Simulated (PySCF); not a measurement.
# M06-L/aug-cc-pVTZ run of OH− (hydroxide)

What is the energy change on altering one bond length of OH− (hydroxide) at M06-L/aug-cc-pVTZ? Input form: a Python script.

The results are computed with PySCF 2.14.0.

2 further runs of the same task are left out: 2 set aside as unsound or not needed.

## 1. The system as given

OH− has 2 atoms, charge -1, and is taken as a singlet. As SMILES, `[OH-]`. Geometry: relaxed at PBE0-D4/def2-TZVPD.

Bond lengths: O1–H2 0.964 Å.

## 2. A single-point energy at M06-L/aug-cc-pVTZ

Contents of job.py:

```python
from pyscf import gto, dft

mol = gto.M(
    atom=[
    ('O', (0.411800, -0.131800, 0.212500)),
    ('H', (-0.411800, 0.131800, -0.212500)),
],
    max_memory=1860,
    basis='aug-cc-pvtz',
    spin=0,
    verbose=3,
    charge=-1,
)

mf = dft.RKS(mol, xc='m06-l')
mf.conv_tol = 1e-10
mf.grids.level = 5
mf.kernel()
if not mf.converged:
    mf = mf.newton().run(mf.mo_coeff, mf.mo_occ)

e_tot = mf.e_tot
print('Final energy', e_tot)
```

The run is started by

```bash
OMP_NUM_THREADS=1 python job.py
```

What it wrote:

```text
converged SCF energy = -75.8061753944902
Final energy -75.80617539449017
```

It took 9 s on 1 thread of Intel Xeon at 2.70GHz, shared host; peak memory 0.35 GiB.

## 3. The distorted shape, same level

Contents of input.py:

```python
from pyscf import gto, dft

mol = gto.Mole()
mol.atom = '''
O      1.556341    -0.498120     0.803115
H     -0.778189     0.249066    -0.401567
'''
mol.basis = 'aug-cc-pvtz'
mol.max_memory = 1860
mol.unit = 'bohr'
mol.charge = -1
mol.verbose = 3
mol.spin = 0
mol.build()

calc0 = dft.RKS(mol)
calc0.xc = 'm06-l'
calc0.grids.level = 5
calc0.conv_tol = 1e-10
calc0.kernel()
if not calc0.converged:
    calc0 = calc0.newton().run(calc0.mo_coeff, calc0.mo_occ)

e_tot = calc0.e_tot
print('E = %.10f Eh' % e_tot)
```

The run is started by

```bash
OMP_NUM_THREADS=1 python input.py
```

What it wrote:

```text
converged SCF energy = -75.7262031801304
E = -75.7262031801 Eh
```

Run time: 9 s. Hardware: 1 thread of Intel Xeon at 2.70GHz, shared host; peak memory 0.35 GiB.

## 4. Outcome

At M06-L/aug-cc-pVTZ:

```
                                                              quantity         value
                                             first shape: total energy  -75.80618 Eh
                                              first shape: HOMO energy       2.26 eV
                                              first shape: LUMO energy       4.14 eV
    first shape: HOMO–LUMO gap (to an unbound level, set by the basis)       1.88 eV
                                         distorted shape: total energy  -75.72620 Eh
                                          distorted shape: HOMO energy       1.94 eV
                                          distorted shape: LUMO energy       3.91 eV
distorted shape: HOMO–LUMO gap (to an unbound level, set by the basis)       1.97 eV
     energy change with the O1–H2 bond stretched from 0.964 to 1.445 Å      2.176 eV
```

What this shows: With the O1–H2 bond stretched from 0.964 to 1.445 Å the energy rises by 2.18 eV (210 kJ/mol). The first shape isn't relaxed at this level, so the change isn't measured from a minimum. The HOMO (first shape) lies at positive energy, 2.26 eV, as semi-local functionals often give for anions; only total energies tell whether the electron is bound. The HOMO (distorted shape) lies at positive energy, 1.94 eV, as semi-local functionals often give for anions; only total energies tell whether the electron is bound.
